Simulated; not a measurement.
Diatomic Cl₂, closed-shell singlet (the spin of the measured ground state).

D_e counts from the fitted minimum to each atom's lowest state at the same level, without counterpoise. The singlet is restricted.

Cores are frozen in the correlated methods.

The values were computed with an electronic-structure code (Gaussian basis) for Hartree–Fock, density functionals and correlated methods. Values without a source in brackets are computed.

Question: One of these levels gives 53.99 kcal/mol for the bond energy D_e. Name it.
A. CCSD/aug-cc-pV(5+d)Z
B. B97M-V/def2-TZVPP
C. SVWN5/def2-TZVPP

Answer: A, CCSD/aug-cc-pV(5+d)Z. The others give 82.95 (SVWN5/def2-TZVPP), 60.32 (B97M-V/def2-TZVPP)

The program is a first-principles code.
